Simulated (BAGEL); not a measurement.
# B3LYP/6-31G(d) (density fitting with cc-pvqz-jkfit, spherical functions) run of C3HF3 (3,3,3-trifluoroprop-1-yne)

Aim: the energy change on altering one bond length of C3HF3 (3,3,3-trifluoroprop-1-yne) at B3LYP/6-31G* (density fitting with cc-pvqz-jkfit, spherical functions), from 2 runs. 

Program for the calculation: BAGEL 1.2.2.

6 further runs of the same task are left out: 6 that didn't finish. Runs told in other sessions of the task aren't counted.

**1. The molecule**

C3HF3: 7 atoms, total charge 0, spin state singlet. As SMILES, `C#CC(F)(F)F`. The coordinates come from a PBE0-D4/def2-TZVP relaxation.

Bond lengths: C1–C2 1.195 Å, C2–C3 1.461 Å, C3–F4 1.335 Å, C3–F5 1.335 Å, C3–F6 1.335 Å, C1–H7 1.066 Å. Angles: C1–C2–C3 180.0°, C2–C3–F4 111.2°, C2–C3–F5 111.2°, C2–C3–F6 111.2°, F4–C3–F5 107.7°, F4–C3–F6 107.7°, F5–C3–F6 107.7°, C2–C1–H7 180.0°.

**2. The energy at B3LYP/6-31G(d) (density fitting with cc-pvqz-jkfit, spherical functions)**

Contents of job.json:

```json
{ "bagel" : [

{
  "title" : "molecule",
  "basis" : "6-31gs.json",
  "df_basis" : "cc-pvqz-jkfit",
  "angstrom" : true,
  "geometry" : [
    { "atom" : "C", "xyz" : [       1.240120,      -1.224310,       0.056870 ] },
    { "atom" : "C", "xyz" : [       0.389860,      -0.384860,       0.017830 ] },
    { "atom" : "C", "xyz" : [      -0.649470,       0.641190,      -0.029790 ] },
    { "atom" : "F", "xyz" : [      -1.829820,       0.117340,      -0.368360 ] },
    { "atom" : "F", "xyz" : [      -0.353670,       1.586810,      -0.924540 ] },
    { "atom" : "F", "xyz" : [      -0.794980,       1.236310,       1.156350 ] },
    { "atom" : "H", "xyz" : [       1.997970,      -1.972480,       0.091640 ] }
  ]
},

{ "title" : "ks", "xc_func" : "b3lyp" },

{ "title" : "print", "file" : "orbitals.molden", "orbitals" : true }

]}
```

The basis set 6-31G* is read from a file made from the Basis Set Exchange's data (not shown).

Launch:

```console
$ BAGEL_NUM_THREADS=1 BAGEL job.json > job.out
```

Output:

```text
* using 1 threads per process

  ===============================================================
  ===============================================================

  *** Geometry ***

  { "atom" : "C", "xyz" : [      2.343487,     -2.313611,      0.107469 ] },
  { "atom" : "C", "xyz" : [      0.736729,     -0.727280,      0.033694 ] },
  { "atom" : "C", "xyz" : [     -1.227320,      1.211673,     -0.056295 ] },
  { "atom" : "F", "xyz" : [     -3.457859,      0.221740,     -0.696100 ] },
  { "atom" : "F", "xyz" : [     -0.668339,      2.998636,     -1.747127 ] },
  { "atom" : "F", "xyz" : [     -1.502294,      2.336287,      2.185185 ] },
  { "atom" : "H", "xyz" : [      3.775616,     -3.727447,      0.173175 ] },

  Number of auxiliary basis functions:      687

  Since a DF basis is specified, we compute 2- and 3-index integrals:
    o Being stored without compression. Storage requirement is 0.041 GB

  Number of basis functions:       86
  Number of electrons      :       46

    * METHOD: MOLECULE                             0.51

  *** Kohn-Sham DFT ***

    * Removing 12493 points whose weight is below 1.00e-10
    * Grid points: 91849

  === Nuclear Repulsion ===
   231.0214861745

       - DIIS with orbital gradients will be used.

  === KS iteration (b3lyp / 6-31gs.json) ===
      0       -367.61125058          0.13664637           0.40
      1       -194.99337294          0.16995013           0.38
      2       -321.17875995          0.17231877           0.38
      3       -386.32210628          0.12603092           0.38
      4       -387.66959748          0.13413682           0.38
      5       -388.81700102          0.13256032           0.38
      6       -397.85331490          0.14013561           0.37
      7       -201.21411343          0.18588385           0.38
      8       -398.83229268          0.13813756           0.38
      9       -388.79103456          0.13262242           0.37
     10       -390.28312381          0.12956404           0.38
     11       -389.09831675          0.13384017           0.38
     12       -396.33984125          0.14023320           0.38
     13       -205.73609869          0.19777933           0.37
     14       -403.20689420          0.11549063           0.38
     15       -387.96661590          0.13734967           0.37
     16       -388.52179820          0.13325101           0.37
     17       -389.60641056          0.13310379           0.38
     18       -389.89453894          0.13540248           0.39
     19       -214.69227254          0.22596565           0.37
     20       -403.98204043          0.10712045           0.38
     21       -405.62438981          0.09786781           0.37
     22       -402.78442127          0.11748420           0.38
     23       -411.00468562          0.08249601           0.37
     24       -398.50323570          0.13080455           0.38
     25       -396.01728581          0.13062282           0.37
     26       -413.91509262          0.02906473           0.38
[... 4 lines of this table left out ...]
     31       -414.35254666          0.00059753           0.37
     32       -414.35265360          0.00034314           0.37
     33       -414.35271309          0.00003579           0.37
     34       -414.35271341          0.00002213           0.38
     35       -414.35271336          0.00002508           0.38
     36       -414.35271364          0.00000255           0.38
     37       -414.35271365          0.00000158           0.38
     38       -414.35271365          0.00000025           0.38
     39       -414.35271365          0.00000016           0.38
     40       -414.35271365          0.00000003           0.38
     41       -414.35271365          0.00000002           0.38
     42       -414.35271365          0.00000001           0.38
     43       -414.35271365          0.00000000           0.38
    * SCF iteration converged.

    * Permanent dipole moment:
           (   -0.596087,     0.588476,    -0.027332) a.u.

    * METHOD: KS                                  17.06

    * METHOD: PRINT                                0.02

  ===============================================================
```

Run time: 18 s. Hardware: 1 thread of Arm Neoverse V1, shared host; peak memory 0.4 GiB.

**3. The distorted shape, same level**

Contents of input.json:

```json
{ "bagel" : [

{
  "title" : "molecule",
  "basis" : "6-31gs.json",
  "df_basis" : "cc-pvqz-jkfit",
  "angstrom" : "true",
  "geometry" : [
    { "atom" : "C", "xyz" : [    1.283771,   -1.402836,   -0.298953 ] },
    { "atom" : "C", "xyz" : [    0.433511,   -0.563386,   -0.337993 ] },
    { "atom" : "C", "xyz" : [   -0.605819,    0.462664,   -0.385613 ] },
    { "atom" : "F", "xyz" : [   -1.786169,   -0.061186,   -0.724183 ] },
    { "atom" : "F", "xyz" : [   -0.310019,    1.408284,   -1.280363 ] },
    { "atom" : "F", "xyz" : [   -0.794980,    1.236310,    1.156350 ] },
    { "atom" : "H", "xyz" : [    2.041621,   -2.151006,   -0.264183 ] }
  ]
},
{ "title" : "ks", "xc_func" : "b3lyp" },
{ "title" : "print", "file" : "orbitals.molden", "orbitals" : "true" }

]}
```

The basis set 6-31G* is read from a file made from the Basis Set Exchange's data (not shown).

Launch:

```console
$ BAGEL_NUM_THREADS=1 BAGEL input.json > input.out
```

Output:

```text
* using 1 threads per process

  ===============================================================
  ===============================================================

  *** Geometry ***

  { "atom" : "C", "xyz" : [      2.425976,     -2.650976,     -0.564939 ] },
  { "atom" : "C", "xyz" : [      0.819217,     -1.064645,     -0.638714 ] },
  { "atom" : "C", "xyz" : [     -1.144832,      0.874308,     -0.728703 ] },
  { "atom" : "F", "xyz" : [     -3.375370,     -0.115625,     -1.368508 ] },
  { "atom" : "F", "xyz" : [     -0.585851,      2.661271,     -2.419535 ] },
  { "atom" : "F", "xyz" : [     -1.502294,      2.336287,      2.185185 ] },
  { "atom" : "H", "xyz" : [      3.858105,     -4.064812,     -0.499234 ] },

  Number of auxiliary basis functions:      687

  Since a DF basis is specified, we compute 2- and 3-index integrals:
    o Being stored without compression. Storage requirement is 0.041 GB

  Number of basis functions:       86
  Number of electrons      :       46

    * METHOD: MOLECULE                             0.52

  *** Kohn-Sham DFT ***

    * Removing 11964 points whose weight is below 1.00e-10
    * Grid points: 92378

  === Nuclear Repulsion ===
   218.4591567368

       - DIIS with orbital gradients will be used.

  === KS iteration (b3lyp / 6-31gs.json) ===
      0       -369.66828011          0.12739514           0.40
      1       -198.77876474          0.16725966           0.38
      2       -322.56963713          0.16956288           0.38
      3       -387.82477874          0.11768151           0.38
      4       -391.37408756          0.12360293           0.38
      5       -390.52705010          0.12441062           0.37
      6       -403.29168030          0.11325531           0.37
      7       -207.86469657          0.19618493           0.38
      8       -412.45438672          0.05098371           0.37
      9       -413.86823815          0.03008398           0.37
     10       -412.70648753          0.04977928           0.38
     11       -412.70288375          0.04975580           0.38
     12       -413.88287857          0.02673915           0.37
     13       -414.28588787          0.00565239           0.38
     14       -414.29616721          0.00322910           0.37
     15       -414.29967102          0.00139536           0.38
     16       -414.30069620          0.00012967           0.39
     17       -414.30070512          0.00006766           0.38
     18       -414.30070703          0.00001492           0.38
     19       -414.30070712          0.00000828           0.37
     20       -414.30070714          0.00000398           0.38
     21       -414.30070715          0.00000099           0.38
     22       -414.30070715          0.00000110           0.38
     23       -414.30070715          0.00000018           0.38
     24       -414.30070715          0.00000008           0.38
     25       -414.30070715          0.00000003           0.37
     26       -414.30070715          0.00000003           0.38
     27       -414.30070715          0.00000001           0.38
     28       -414.30070715          0.00000001           0.39
    * SCF iteration converged.

    * Permanent dipole moment:
           (   -0.742888,     0.947625,     0.531936) a.u.

    * METHOD: KS                                  11.44

    * METHOD: PRINT                                0.02

  ===============================================================
```

Wall time 12 s (1 thread of Arm Neoverse V1, shared host); peak memory 0.4 GiB.

**4. Outcome**

Level: B3LYP/6-31G* (density fitting with cc-pvqz-jkfit, spherical functions).

| quantity | value |
| --- | --- |
| first shape: total energy | -414.35271 Eh |
| first shape: dipole moment | 2.13 D |
| first shape: HOMO energy | -8.59 eV |
| first shape: LUMO energy | 0.14 eV |
| first shape: HOMO–LUMO gap | 8.73 eV |
| distorted shape: total energy | -414.30071 Eh |
| distorted shape: dipole moment | 3.35 D |
| distorted shape: HOMO energy | -8.93 eV |
| distorted shape: LUMO energy | -1.85 eV |
| distorted shape: HOMO–LUMO gap | 7.08 eV |
| energy change with the C3–F6 bond stretched from 1.335 to 1.735 Å | 1.415 eV |

**Reading.** With the C3–F6 bond stretched from 1.335 to 1.735 Å the energy rises by 1.42 eV (137 kJ/mol). The first shape isn't relaxed at this level, so the change isn't measured from a minimum.
